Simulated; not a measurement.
**One elementary step**

Start structure (C$_{2}$H$_{4}$NS, doublet), relaxed at PBE0-D4/def2-TZVP:

```json
{"atom": "H1", "x (Å)": "0.2664", "y (Å)": "-1.4521", "z (Å)": "1.0866"}
{"atom": "S2", "x (Å)": "-0.6599", "y (Å)": "-1.0847", "z (Å)": "0.1879"}
{"atom": "C3", "x (Å)": "0.4062", "y (Å)": "-0.1443", "z (Å)": "-0.9114"}
{"atom": "C4", "x (Å)": "-1.0124", "y (Å)": "0.7099", "z (Å)": "1.5644"}
{"atom": "N5", "x (Å)": "-0.7709", "y (Å)": "1.8442", "z (Å)": "1.4796"}
{"atom": "H6", "x (Å)": "-0.2353", "y (Å)": "0.2244", "z (Å)": "-1.7105"}
{"atom": "H7", "x (Å)": "1.1736", "y (Å)": "-0.7956", "z (Å)": "-1.3263"}
{"atom": "H8", "x (Å)": "0.8324", "y (Å)": "0.6982", "z (Å)": "-0.3705"}
```

The step: CH₄S ([CH3][SH]) + CN → CH₃S ([CH3][S]) + HCN ([CH][N]); bonds formed: H1–C4; bonds broken: H1–S2. Basis: def2-TZVPP and def2-QZVPP; cores frozen in the correlated methods; orbitals are unrestricted. Extrapolation: Hartree–Fock as exp(−7.88 √X), correlation as X^−2.97. Energies below are by CCSD(T) at an estimated basis limit (MP2 extrapolated from triple and quadruple zeta, plus CCSD(T) − MP2 in triple zeta).

Problem. What are the electronic barrier and the energy of the step, from the start structure to the end structure? (To be estimated.)

Solution. The calculation gives: Barrier 49.2 kJ/mol; step energy -112.8 kJ/mol (downhill); reverse barrier, their difference, 162.0 kJ/mol. Barrier and step energy count from the start structure, the reverse barrier from the end structure.

The saddle point: One imaginary mode of 944i cm⁻¹.
| pair | start (Å) | saddle (Å) | end (Å) |
| --- | --- | --- | --- |
| H1–C4 | 2.56 | 1.69 | 1.08 |
| H1–S2 | 1.34 | 1.40 | 2.54 |

Zero-point energy (harmonic, PBE0-D4): ZPE is 141.1 kJ/mol at the start and 133.8 kJ/mol at the saddle, so the barrier goes from 49.2 to 41.9 kJ/mol.

No T1 diagnostic of these runs exceeds 0.046. ⟨S²⟩ of the unrestricted Hartree–Fock references: 0.76 to 1.04 (a pure state has 0.75). The T1 diagnostic is large here, which may signal multireference character or strong orbital relaxation, so CCSD(T) is less sure. The unrestricted reference is spin-contaminated, which hurts MP2 most.

Labels in which every atom is bracketed show which atoms are joined, not bond orders.

For scale, one of the runs: CCSD(T)/def2-TZVPP, 191 basis functions (an equivalent command: `dft run in.yaml --threads 4`). Hardware: 4 CPU threads, shared host. Wall time 2.1 min; peak host memory 5.4 GiB.
